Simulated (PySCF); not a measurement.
Scan of HO2, quartet: collinear O-H-O surface. Scanned: O-H distance and H-O distance.

Cartesian coordinates as functions of the variables (Å; names that start with a are angles):
```
O  0  0  -r1
H  0  0  0
O  0  0  r2
```

Level of theory: MP2 on UHF/aug-cc-pVDZ, 2 core orbitals frozen (PySCF).

Energy in kJ/mol above the lowest grid point; x is the O-H distance (Å), y the H-O distance (Å).

| y \ x | 0.82 | 0.89 | 0.97 | 1.05 | 1.13 | 1.23 | 1.34 | 1.46 | 1.60 | 1.79 | 2.04 | 2.38 | 2.81 |
|---|---|---|---|---|---|---|---|---|---|---|---|---|---|
| 2.81 | 86.7 | 23.7 | 2.4 | 13.5 | 43.1 | 95.4 | 178.7 | 275.7 | 346.6 | 388.5 | 410.2 | 419.7 | 422.9 |
| 2.38 | 84.7 | 21.5 | 0.0 | 10.8 | 40.1 | 91.5 | 171.1 | 281.0 | 344.4 | 385.7 | 407.1 | 416.5 | 419.7 |
| 2.04 | 86.6 | 22.9 | 0.7 | 10.8 | 39.2 | 88.9 | 160.8 | 277.3 | 337.7 | 377.3 | 398.0 | 407.1 | 410.2 |
| 1.79 | 97.3 | 32.0 | 8.0 | 16.3 | 42.9 | 89.8 | 152.7 | 268.5 | 322.7 | 358.5 | 377.3 | 385.7 | 388.5 |
| 1.60 | 120.2 | 51.8 | 24.4 | 29.3 | 52.8 | 95.9 | 188.1 | 250.9 | 294.1 | 322.7 | 337.7 | 344.4 | 346.6 |
| 1.46 | 142.8 | 81.0 | 48.6 | 49.1 | 68.4 | 106.8 | 177.8 | 222.4 | 250.9 | 268.5 | 277.3 | 281.0 | 275.7 |
| 1.34 | 172.5 | 100.3 | 68.1 | 77.3 | 91.0 | 119.0 | 155.3 | 177.8 | 188.1 | 152.7 | 160.8 | 171.1 | 178.7 |
| 1.23 | 213.1 | 133.6 | 92.7 | 82.7 | 89.4 | 106.5 | 119.0 | 106.8 | 95.9 | 89.8 | 88.9 | 91.5 | 95.4 |
| 1.13 | 266.4 | 176.1 | 122.3 | 98.8 | 91.5 | 89.4 | 84.6 | 68.4 | 52.8 | 42.9 | 39.2 | 40.1 | 43.1 |
| 1.05 | 325.6 | 222.7 | 154.8 | 118.2 | 98.8 | 82.7 | 67.4 | 49.1 | 29.3 | 16.3 | 10.8 | 10.8 | 13.5 |
| 0.97 | 407.0 | 288.6 | 204.8 | 154.8 | 122.3 | 92.7 | 68.1 | 48.6 | 24.4 | 8.0 | 0.7 | 0.0 | 2.4 |
| 0.89 | 524.8 | 389.1 | 288.6 | 222.7 | 176.1 | 133.6 | 100.3 | 81.0 | 51.8 | 32.0 | 22.9 | 21.5 | 23.7 |
| 0.82 | 676.9 | 524.8 | 407.0 | 325.6 | 266.4 | 213.1 | 172.5 | 142.8 | 120.2 | 97.3 | 86.6 | 84.7 | 86.7 |

Points that lie below all their neighbours on the grid: x = 0.97, y = 2.38 (0.0 kJ/mol); x = 2.38, y = 0.97 (0.0 kJ/mol). The lowest path on the grid from the first to the second passes x = 1.23, y = 1.13 at 89.4 kJ/mol.
